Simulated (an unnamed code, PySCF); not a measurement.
Gas-phase enthalpy of formation at 298 K, by the atomisation route, of C1CSC1 (SMILES; C3H6S). Structures are relaxed separately at B3LYP-D3(BJ)/def2-TZVP in the unnamed code, one conformer each, not searched for the lowest. Valence correlation only, unless marked. Open shells are spin-unrestricted. Spin-orbit coupling is left out. Non-relativistic. CBS marks a two-point X^-3 extrapolation of the correlation energy; Hartree-Fock from the larger set. The bracket is a focal-point correction in the basis named. Thermal terms are rigid-rotor harmonic-oscillator values from B3LYP-D3(BJ) frequencies (PySCF) at 298.15 K and 1 atm. 1 Eh = 627.5095 kcal/mol.

| species | count | E, RI-MP2/CBS(aug-cc-pV(T+d)Z,aug-cc-pV(Q+d)Z)+[CCSD(T)-MP2]/aug-cc-pV(T+d)Z (unnamed code) (Eh) | E, PBE/def2-TZVPD (unnamed code) (Eh) | measured ΔHf at 0 K (kcal/mol) | H(298) - H(0) of the element (kcal/mol) |
|---|---|---|---|---|---|
| C1CSC1 | 1 | -515.51557 | -515.81657 | - | - |
| C atom | 3 | -37.79159 | -37.79605 | 169.98 | 0.25 |
| H atom | 6 | -0.49995 | -0.49962 | 51.63 | 1.01 |
| S atom | 1 | -397.67698 | -397.93910 | 65.66 | 1.05 |

Molecule: zero-point energy 52.78, H(298) - H(0) 3.29 kcal/mol. The route leaves out scalar relativity and anharmonic zero-point terms, the atoms' spin-orbit terms, and in the frozen-core level the core correlation. Atomic data: G2/97 table in ASE.

Q: Work out De, D0 and ΔHf at 0 and 298 K at both levels, and their errors against the measured value.

A: 
The atoms' values sum to 885.38 (0 K) and 7.86 (thermal), in kcal/mol.
- RI-MP2/CBS(aug-cc-pV(T+d)Z,aug-cc-pV(Q+d)Z)+[CCSD(T)-MP2]/aug-cc-pV(T+d)Z: De = 918.75; D0 = 918.75 - 52.78 = 865.97; ΔHf(0 K) = 885.38 - 865.97 = 19.41; ΔHf(298 K) = 19.41 + 3.29 - 7.86 = 14.84; error +0.3.
- PBE/def2-TZVPD: De = 935.99; D0 = 935.99 - 52.78 = 883.21; ΔHf(0 K) = 885.38 - 883.21 = 2.17; ΔHf(298 K) = 2.17 + 3.29 - 7.86 = -2.40; error -16.9.
Measured: 14.5 kcal/mol (CRC Handbook, as tabulated in the package chemicals). This is an older compilation, not checked against later work.
